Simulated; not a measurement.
Program: an electronic-structure code.

Input file:

```yaml
crystal:
  periodic: [false, false, false]
  atoms:
    - { symbol: Si, position_ang: [-0.007522, -0.006069, 0.007673] }
    - { symbol: O, position_ang: [0.039607, -0.290551, 1.648301] }
    - { symbol: C, position_ang: [-1.095891, -0.37717, 2.476582] }
    - { symbol: H, position_ang: [-1.77294, -1.198063, 2.169935] }
    - { symbol: H, position_ang: [-0.766407, -0.576627, 3.508769] }
    - { symbol: H, position_ang: [-1.680152, 0.563554, 2.480461] }
    - { symbol: H, position_ang: [1.401626, 0.010929, -0.460226] }
    - { symbol: H, position_ang: [-0.65899, 1.307199, -0.291182] }
    - { symbol: H, position_ang: [-0.772831, -1.077202, -0.703312] }
basis:
  gaussian: { orbitals: def2-SVP }
hamiltonian:
  xc: b3lyp
  dispersion: d4
md:
  timestep: 0.5
  n_steps: 25
  ensemble: langevin
  temperature: 400.0
  initial_velocities: maxwell_boltzmann
  seed: 429870
  nose_hoover: { tau: 50.0, chain_length: 5 }
```

Run as:

```bash
$ dft run input.yaml --threads 1 --pin off --max-ram 2048MiB --backend cpu --events-out ev --progress --plain --runs-dir out
```

Q: What happens when this is run?

A: The program refused the input.

```
Error: YAML parse error: error: line 21 column 13: unknown variant `langevin`, expected one of nve, nve_milne, nvt_langevin, nvt_nose_hoover, npt_langevin
  --> <input>:21:13
   |
19 |   timestep: 0.5
20 |   n_steps: 25
21 |   ensemble: langevin
   |             ^ unknown variant `langevin`, expected one of nve, nve_milne, nvt_langevin, nvt_nose_hoover, npt_langevin
22 |   temperature: 400.0
23 |   initial_velocities: maxwell_boltzmann
```

The B3LYP-D4/def2-SVP dynamics run behind this (9 atoms in its input) lasted 0.02 s of wall time on one thread of Intel Xeon 6975P-C (Granite Rapids). The host was shared with other jobs. The program was a development build.
